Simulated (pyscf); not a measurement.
## Four-centre exchange: H₂N–Ti(NH₂)(NH₂)–Cl + hydrogen (H₂) → H₂N–TiH(NH₂)–Cl + ammonia (NH₃)

Gas phase, singlet surface, charge 0. Bonds broken: Ti1–N3, H12–H13. Bonds formed: Ti1–H12, N3–H13. Optimised with ωB97X-D3(BJ)/def2-SVP in PySCF.

Transition state (Å):

```xyz
13

Ti     0.2927     0.1736    -0.0911
Cl     0.3210    -1.7520     1.0880
N      1.1148     1.8318    -0.9416
N     -0.3013    -0.4512    -1.7339
N     -0.8292     1.2001     0.9716
H      1.1900     2.7359    -0.4823
H      1.4665     1.8744    -1.8948
H     -0.4008    -1.4513    -1.8992
H     -0.7665     0.0920    -2.4562
H     -1.1388     0.8545     1.8783
H     -1.3765     2.0036     0.6747
H      2.1567     0.1615     0.2815
H      1.9933     0.9684    -0.2428
```

One imaginary mode, 1208i cm⁻¹; descent along it reached the two sides named, in the forms told below.

| bond | change | reactant side (Å) | saddle | product side |
|---|---|---|---|---|
| Ti1–N3 | breaks | 1.853 | 2.037 | 2.274 |
| H12–H13 | breaks | 0.763 | 0.976 | 2.367 |
| Ti1–H12 | forms | 3.6 | 1.901 | 1.698 |
| N3–H13 | forms | 3.5 | 1.416 | 1.024 |

Electronic energies relative to the separated reactants (eV):

```tsv
level	barrier	reaction energy	reverse barrier
ωB97X-D3(BJ)/def2-TZVP	1.21	+0.90	0.31
PBE/def2-TZVP	1.06	+0.89	0.17
r²SCAN/def2-TZVP	1.09	+0.96	0.13
B3LYP-D3(BJ)/def2-TZVP	1.20	+0.91	0.29
PBE0-D3(BJ)/def2-TZVP	1.07	+0.87	0.21
M06-2X/def2-TZVP	1.23	+0.98	0.26
ωB97M-D3(BJ)/def2-TZVP	1.22	+0.80	0.42
HF/def2-TZVP	1.75	+0.64	1.11
```

With ωB97M-D3(BJ)/def2-TZVP energies and thermal terms (ideal gas, 1 atm, RRHO with modes under 100 cm⁻¹ raised to 100, one conformer, R ln 2 for rigid chiral ones), in eV:

```tsv
T (K)	ΔH‡	ΔG‡	ΔH	ΔG
298	1.28	1.64	+0.91	+0.75
600	1.23	2.03	+0.85	+0.62
900	1.21	2.43	+0.80	+0.52
1200	1.22	2.83	+0.77	+0.43
```

On the product side the descent ends in an adduct with a N–Ti contact (not fully relaxed), 0.72 eV under the separated species and 1.04 eV under the saddle at ωB97X-D3(BJ)/def2-TZVP. What is counted as broken (N–Ti) persists as a longer contact in the product adduct; parting that adduct is a step of its own. At the saddle there is also a short H–Ti contact that neither side keeps. One saddle was located; it need not be the lowest between these sides.
